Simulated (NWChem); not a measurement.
## A calculation on acetic acid (C$_{2}$H$_{4}$O$_{2}$)

```xyz
8

C      1.3480     0.3505     0.0000
C     -0.0703    -0.1359     0.0000
O     -0.9451     0.8829     0.0000
O     -0.4204    -1.2855     0.0000
H      2.0306    -0.5058     0.0000
H      1.5274     0.9785    -0.8848
H      1.5274     0.9785     0.8848
H     -1.8277     0.4815     0.0000
```
Charge 0, spin multiplicity 1.

The numbers come from NWChem runs, not from measurements. The geometry was optimised at PBE0/def2-SVP, a minimum by its harmonic frequencies. It is one conformer; others weren't searched.

Symmetry labels belong to the abelian group Cs used in the runs, with the axes of the coordinates shown.

B3LYP has NWChem's definition, with VWN1-RPA local correlation.

Task: List the lowest 6 singlet excitations that TD-B3LYP/def2-SVP, VWN1-RPA local correlation gives, with oscillator strengths.

Result: 
```
state  symmetry  energy (eV)  wavelength (nm)      f
-----  --------  -----------  ---------------  -----
1            a"         5.90              210  0.001
2            a'         7.87              158  0.053
3            a'         8.60              144  0.026
4            a"         8.88              140  0.002
5            a'         9.15              135  0.125
6            a"         9.33              133  0.000
```
